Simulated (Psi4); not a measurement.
# C2H3Al (AlH2(CCH)) at HF/STO-3G, part 2 of 2

Psi4 1.11.

### 3 The triplet: the energy at UHF/STO-3G

File calc.dat:

```
memory 1.6 GB

molecule molecule1 {
  0 3
  Al     0.636700     1.104060     0.008270
  H      2.184640     1.168380     0.055200
  H     -0.074300     2.481620    -0.025410
  C     -0.337220    -0.577860    -0.007010
  C     -0.942540    -1.629920    -0.012640
  H     -1.467290    -2.546290    -0.018410
  units angstrom
  symmetry c1
  no_reorient
  no_com
}

set basis STO-3G
set reference uhf
set puream true
set e_convergence 1e-09
set d_convergence 1e-08
set scf_type pk
set maxiter 200

e_tot, wfn = energy("hf", return_wfn=True)
oeprop(wfn, "MAYER_INDICES", "LOWDIN_CHARGES", "WIBERG_LOWDIN_INDICES")
print_variables()
```

Launch:

```
$ psi4 -i calc.dat -o calc.out -n 1
```

calc.out:

```text
Psi4 1.11 release

   => Loading Basis Set <=

    Name: STO-3G
    Role: ORBITAL
    Keyword: BASIS

         ---------------------------------------------------------
                                   SCF
                              UHF Reference
                        1 Threads,   1525 MiB Core
         ---------------------------------------------------------

  ==> Geometry <==

    Molecular point group: c1
    Full point group: C1

    Geometry (in Angstrom), charge = 0, multiplicity = 3:

       Center              X                  Y                   Z               Mass
    ------------   -----------------  -----------------  -----------------  -----------------
         AL           0.636700000000     1.104060000000     0.008270000000    26.981538530000
         H            2.184640000000     1.168380000000     0.055200000000     1.007825032230
         H           -0.074300000000     2.481620000000    -0.025410000000     1.007825032230
         C           -0.337220000000    -0.577860000000    -0.007010000000    12.000000000000
         C           -0.942540000000    -1.629920000000    -0.012640000000    12.000000000000
         H           -1.467290000000    -2.546290000000    -0.018410000000     1.007825032230

  Running in c1 symmetry.

  Rotational constants: A =      4.89493  B =      0.15408  C =      0.14938 [cm^-1]
  Rotational constants: A = 146746.24640  B =   4619.31229  C =   4478.34789 [MHz]
  Nuclear repulsion =   68.903994349311347

  Charge       = 0
  Multiplicity = 3
  Electrons    = 28
  Nalpha       = 15
  Nbeta        = 13

  ==> Algorithm <==

  SCF Algorithm Type is PK.
  DIIS enabled.
  MOM disabled.
  Fractional occupation disabled.
  Guess Type is SAD.
  Energy threshold   = 1.00e-09
  Density threshold  = 1.00e-08
  Integral threshold = 1.00e-12

  ==> Primary Basis <==

  Basis Set: STO-3G
    Blend: STO-3G
    Number of shells: 14
    Number of basis functions: 22
    Number of Cartesian functions: 22
    Spherical Harmonics?: true
    Max angular momentum: 1

  ==> Integral Setup <==

  Using in-core PK algorithm.
   Calculation information:
      Number of atoms:                   6
      Number of AO shells:              14
      Number of primitives:             42
      Number of atomic orbitals:        22
      Number of basis functions:        22

      Integral cutoff                 1.00e-12
      Number of threads:                 1

  Performing in-core PK
  Using 64262 doubles for integral storage.
  We computed 5141 shell quartets total.
  Whereas there are 5565 unique shell quartets.

  ==> DiskJK: Disk-Based J/K Matrices <==

    J tasked:                  Yes
    K tasked:                  Yes
    wK tasked:                  No
    Memory [MiB]:             1144
    Schwarz Cutoff:          1E-12

  Minimum eigenvalue in the overlap matrix is 1.4248584635E-01.
  Reciprocal condition number of the overlap matrix is 7.0666778988E-02.
    Using symmetric orthogonalization.

  ==> Pre-Iterations <==

  SCF Guess: Superposition of Atomic Densities via on-the-fly atomic UHF (no occupation information).

   -------------------------
    Irrep   Nso     Nmo
   -------------------------
     A         22      22
   -------------------------
    Total      22      22
   -------------------------

  ==> Iterations <==

                        Total Energy        Delta E     RMS |[F,P]|

   @UHF iter SAD:  -312.85268118785609   -3.12853e+02   0.00000e+00
   @UHF iter   1:  -315.12336845415217   -2.27069e+00   8.85676e-03 DIIS/ADIIS
   @UHF iter   2:  -315.17839006260601   -5.50216e-02   8.38419e-03 DIIS/ADIIS
   @UHF iter   3:  -315.21164565033473   -3.32556e-02   3.61364e-03 DIIS/ADIIS
   @UHF iter   4:  -315.23460058286537   -2.29549e-02   2.37190e-03 DIIS/ADIIS
   @UHF iter   5:  -315.24948655636479   -1.48860e-02   1.32183e-03 DIIS/ADIIS
   @UHF iter   6:  -315.25224907171213   -2.76252e-03   7.85877e-04 DIIS/ADIIS
   @UHF iter   7:  -315.25356012914972   -1.31106e-03   4.59130e-04 DIIS/ADIIS
   @UHF iter   8:  -315.25393767126786   -3.77542e-04   1.98424e-04 DIIS/ADIIS
   @UHF iter   9:  -315.25395420854716   -1.65373e-05   1.43769e-04 DIIS/ADIIS
   @UHF iter  10:  -315.25399400975772   -3.98012e-05   5.24717e-05 DIIS
   @UHF iter  11:  -315.25399795968667   -3.94993e-06   1.19632e-05 DIIS
   @UHF iter  12:  -315.25399823915103   -2.79464e-07   6.28029e-06 DIIS
   @UHF iter  13:  -315.25399827016980   -3.10188e-08   5.28462e-06 DIIS
   @UHF iter  14:  -315.25399831031149   -4.01417e-08   3.44785e-06 DIIS
   @UHF iter  15:  -315.25399834780808   -3.74966e-08   1.00275e-06 DIIS
   @UHF iter  16:  -315.25399835106754   -3.25946e-09   9.74330e-07 DIIS
   @UHF iter  17:  -315.25399834884769    2.21985e-09   8.37818e-07 DIIS
   @UHF iter  18:  -315.25399834408171    4.76598e-09   2.76700e-07 DIIS
   @UHF iter  19:  -315.25399834389845    1.83263e-10   8.28453e-08 DIIS
   @UHF iter  20:  -315.25399834390203   -3.58114e-12   2.52599e-08 DIIS
   @UHF iter  21:  -315.25399834390265   -6.25278e-13   1.01443e-08 DIIS
   @UHF iter  22:  -315.25399834390305   -3.97904e-13   7.61847e-09 DIIS
  Energy and wave function converged.

  ==> Post-Iterations <==

   @Spin Contamination Metric:   1.567251747E-02
   @S^2 Expected:                2.000000000E+00
   @S^2 Observed:                2.015672517E+00
   @S   Expected:                1.000000000E+00
   @S   Observed:                1.000000000E+00

    Orbital Energies [Eh]
    ---------------------

    Alpha Occupied:

       1A    -57.779426     2A    -10.965155     3A    -10.922493
       4A     -4.707333     5A     -2.940945     6A     -2.935095
       7A     -2.932577     8A     -0.993509     9A     -0.689875
      10A     -0.535615    11A     -0.444522    12A     -0.406798
      13A     -0.400685    14A     -0.328766    15A     -0.063510

    Alpha Virtual:

      16A      0.336879    17A      0.347985    18A      0.420146
      19A      0.613138    20A      0.718935    21A      0.720622
      22A      1.379382

    Beta Occupied:

       1A    -57.778188     2A    -10.934869     3A    -10.903354
       4A     -4.705211     5A     -2.933921     6A     -2.933841
       7A     -2.930304     8A     -0.857553     9A     -0.632526
      10A     -0.509991    11A     -0.378150    12A     -0.336754
      13A     -0.276516

    Beta Virtual:

      14A      0.146381    15A      0.320879    16A      0.451018
      17A      0.510102    18A      0.513406    19A      0.659961
      20A      0.740906    21A      0.742322    22A      1.433056

    Final Occupation by Irrep:
              A
    DOCC [    13 ]
    SOCC [     2 ]
    NA   [    15 ]
    NB   [    13 ]

  @UHF Final Energy:  -315.25399834390305

   => Energetics <=

    Nuclear Repulsion Energy =             68.9039943493113469
    One-Electron Energy =                -575.1585033790879606
    Two-Electron Energy =                 191.0005106858735644
    Total Energy =                       -315.2539983439030493

  UHF NO Occupations:
  HONO-2 :   13  A 1.9947362
  HONO-1 :   14  A 1.0000000
  HONO-0 :   15  A 1.0000000
  LUNO+0 :   16  A 0.0052638
  LUNO+1 :   17  A 0.0018706
  LUNO+2 :   18  A 0.0004886
  LUNO+3 :   19  A 0.0001079

Computation Completed

Properties will be evaluated at   0.000000,   0.000000,   0.000000 [a0]

Properties computed using the SCF density matrix

 Multipole Moments:

 ------------------------------------------------------------------------------------
     Multipole            Electronic (a.u.)      Nuclear  (a.u.)        Total (a.u.)
 ------------------------------------------------------------------------------------

 L = 1.  Multiply by 2.5417464519 to convert [e a0] to [Debye]
 Dipole X            :         -2.5111057            2.3462651           -0.1648406
 Dipole Y            :         -4.4584998            4.1759357           -0.2825641
 Dipole Z            :         -0.0039956            0.0018708           -0.0021248
 Magnitude           :                                                    0.3271383

 ------------------------------------------------------------------------------------

	total time  =          1 seconds =       0.02 minutes

Properties will be evaluated at   0.000000,   0.000000,   0.000000 [a0]
OEProp: No title given, name of density matrix used for the following properties is 'SCF alpha density'
  Lowdin Charges: (a.u.)
   Center  Symbol    Alpha    Beta     Spin     Total
       1    AL     6.20009  6.06258  0.13750  0.73733
       2     H     0.61883  0.63070 -0.01187 -0.24953
       3     H     0.61883  0.63065 -0.01182 -0.24947
       4     C     3.50365  2.71057  0.79308 -0.21423
       5     C     3.63237  2.45522  1.17715 -0.08760
       6     H     0.42623  0.51027 -0.08404  0.06350

  Total alpha = 15.00000, Total beta = 13.00000, Total charge = -0.00000

  Mayer Bond Indices:

  Total Bond Index:
  Irrep: 1 Size: 6 x 6

                 1                   2                   3                   4                   5

    1     0.00000000000000     0.88166993172278     0.88178086067468     0.95588591424908     0.08224997183590
    2     0.88166993172278     0.00000000000000     0.02073161341105     0.01843228524513     0.00313891453444
    3     0.88178086067468     0.02073161341105     0.00000000000000     0.01840147658528     0.00311871358897
    4     0.95588591424908     0.01843228524513     0.01840147658528     0.00000000000000     1.96546947107743
    5     0.08224997183590     0.00313891453444     0.00311871358897     1.96546947107743     0.00000000000000
    6     0.00265142224233     0.00016133636796     0.00016055765517     0.00565673799438     0.96861216781507

                 6

    1     0.00265142224233
    2     0.00016133636796
    3     0.00016055765517
    4     0.00565673799438
    5     0.96861216781507
    6     0.00000000000000

  Alpha Contribution:
  Irrep: 1 Size: 6 x 6

                 1                   2                   3                   4                   5

    1     0.00000000000000     0.44379314323033     0.44383159483257     0.55134359583046     0.06813154936377
    2     0.44379314323033     0.00000000000000     0.01194767923864     0.00766661731478     0.00265840439394
    3     0.44383159483257     0.01194767923864     0.00000000000000     0.00766375519907     0.00263235697245
    4     0.55134359583046     0.00766661731478     0.00766375519907     0.00000000000000     0.98300810131492
    5     0.06813154936377     0.00265840439394     0.00263235697245     0.98300810131492     0.00000000000000
    6     0.00185310540514     0.00011632641547     0.00011585343758     0.00521021085288     0.47018393473796

                 6

    1     0.00185310540514
    2     0.00011632641547
    3     0.00011585343758
    4     0.00521021085288
    5     0.47018393473796
    6     0.00000000000000

  Beta Contribution:
  Irrep: 1 Size: 6 x 6

                 1                   2                   3                   4                   5

    1     0.00000000000000     0.43787678849245     0.43794926584211     0.40454231841861     0.01411842247213
    2     0.43787678849245     0.00000000000000     0.00878393417241     0.01076566793035     0.00048051014050
    3     0.43794926584211     0.00878393417241     0.00000000000000     0.01073772138621     0.00048635661652
    4     0.40454231841861     0.01076566793035     0.01073772138621     0.00000000000000     0.98246136976252
    5     0.01411842247213     0.00048051014050     0.00048635661652     0.98246136976252     0.00000000000000
    6     0.00079831683719     0.00004500995250     0.00004470421760     0.00044652714150     0.49842823307711

                 6

    1     0.00079831683719
    2     0.00004500995250
    3     0.00004470421760
    4     0.00044652714150
    5     0.49842823307711
    6     0.00000000000000

  Atomic Valences:

 #  #
 Irrep: 1
      1:    2.804238100724767
      2:    0.924134081281373
      3:    0.924193221915155
      4:    2.963845885151310
      5:    3.022589238851805
      6:    0.977242222074917

  Wiberg Bond Indices using Orthogonal Lowdin Orbitals:

  Total Bond Index:
  Irrep: 1 Size: 6 x 6

                 1                   2                   3                   4                   5

    1     0.00000000000000     0.90740936893688     0.90750357735170     1.04005542119828     0.07936968249568
    2     0.90740936893688     0.00000000000000     0.01390151900925     0.01308443569421     0.00306269488880
    3     0.90750357735170     0.01390151900925     0.00000000000000     0.01304210053898     0.00304217653453
    4     1.04005542119828     0.01308443569421     0.01304210053898     0.00000000000000     1.97988386048691
    5     0.07936968249568     0.00306269488880     0.00304217653453     1.97988386048691     0.00000000000000
    6     0.00317581292248     0.00013573655124     0.00013499729363     0.00275924526040     0.98269925499051

                 6

    1     0.00317581292248
    2     0.00013573655124
    3     0.00013499729363
    4     0.00275924526040
    5     0.98269925499051
    6     0.00000000000000

  Alpha Contribution:
  Irrep: 1 Size: 6 x 6

                 1                   2                   3                   4                   5

    1     0.00000000000000     0.45580169159726     0.45583852642501     0.60436255321289     0.06601776637312
    2     0.45580169159726     0.00000000000000     0.00806507727607     0.00512273031383     0.00267423891736
    3     0.45583852642501     0.00806507727607     0.00000000000000     0.00511387409650     0.00264742399825
    4     0.60436255321289     0.00512273031383     0.00511387409650     0.00000000000000     0.99572561690242
    5     0.06601776637312     0.00267423891736     0.00264742399825     0.99572561690242     0.00000000000000
    6     0.00210445211583     0.00009628069767     0.00009587763991     0.00169144516701     0.48512802033385

                 6

    1     0.00210445211583
    2     0.00009628069767
    3     0.00009587763991
    4     0.00169144516701
    5     0.48512802033385
    6     0.00000000000000

  Beta Contribution:
  Irrep: 1 Size: 6 x 6

                 1                   2                   3                   4                   5

    1     0.00000000000000     0.45160767733962     0.45166505092669     0.43569286798539     0.01335191612256
    2     0.45160767733962     0.00000000000000     0.00583644173318     0.00796170538038     0.00038845597144
    3     0.45166505092669     0.00583644173318     0.00000000000000     0.00792822644248     0.00039475253628
    4     0.43569286798539     0.00796170538038     0.00792822644248     0.00000000000000     0.98415824358449
    5     0.01335191612256     0.00038845597144     0.00039475253628     0.98415824358449     0.00000000000000
    6     0.00107136080665     0.00003945585358     0.00003911965372     0.00106780009339     0.49757123465665

                 6

    1     0.00107136080665
    2     0.00003945585358
    3     0.00003911965372
    4     0.00106780009339
    5     0.49757123465665
    6     0.00000000000000

  Atomic Valences:

 #  #
 Irrep: 1
      1:    2.937513862905015
      2:    0.937593755080389
      3:    0.937624370728088
      4:    3.048825063178780
      5:    3.048057669396423
      6:    0.988905047018262

  Variable Map:
  ----------------------------------------------------------------------------
  "CURRENT ENERGY"           =>    -315.253998343903
  "CURRENT REFERENCE ENERGY" =>    -315.253998343903
  "DD SOLVATION ENERGY"      =>       0.000000000000
  "HF KINETIC ENERGY"        =>     312.343668205769
  "HF POTENTIAL ENERGY"      =>    -627.597666549672
  "HF TOTAL ENERGY"          =>    -315.253998343903
  "HF VIRIAL RATIO"          =>       2.009317717740
  "NUCLEAR REPULSION ENERGY" =>      68.903994349311
  "ONE-ELECTRON ENERGY"      =>    -575.158503379088
  "PCM POLARIZATION ENERGY"  =>       0.000000000000
  "PE ENERGY"                =>       0.000000000000
  "SCF ITERATION ENERGY"     =>    -315.253998343903
  "SCF ITERATIONS"           =>      22.000000000000
  "SCF TOTAL ENERGY"         =>    -315.253998343903
  "TWO-ELECTRON ENERGY"      =>     191.000510685874

  Array Variable Map:
  ----------------------------------------------------------------------------
  "CURRENT DIPOLE"           =>      -0.164840615932 ... -0.002124819355 1 by 3
  "SCF DIPOLE"               =>      -0.164840615932 ... -0.002124819355 1 by 3
  "SCF TOTAL ENERGIES"       =>    -312.852681187856 ... -315.253998343903 1 by 23

    Psi4 run time: 0:00:00.83
```

It took 1.6 s on 1 thread of Intel Xeon Platinum 8488C (Sapphire Rapids), shared host; peak memory 0.18 GiB.

### 4 Outcome

What follows sums up all 2 parts.

At HF/STO-3G:

| quantity | value |
| --- | --- |
| singlet: total energy | -315.48101 Eh |
| singlet: dipole moment | 0.59 D |
| singlet: HOMO energy | -8.08 eV |
| singlet: LUMO energy | 7.68 eV |
| singlet: HOMO–LUMO gap | 15.76 eV |
| singlet: largest force on an atom | 5.688 eV/Å |
| triplet: total energy | -315.25400 Eh |
| triplet: dipole moment | 0.83 D |
| triplet: HOMO energy (highest over α and β) | -1.73 eV |
| triplet: LUMO energy (lowest over α and β) | 3.98 eV |
| triplet: ⟨S²⟩ | 2.016 |
| vertical energy of the triplet above the singlet | 6.177 eV |

What this shows: At this shape the triplet lies 6.18 eV (142 kcal/mol) above the singlet. The largest force (singlet) is 5.69 eV/Å: the shape isn't a stationary point for this species at this level. In a minimal basis such a difference can be off by several eV, whatever the method.
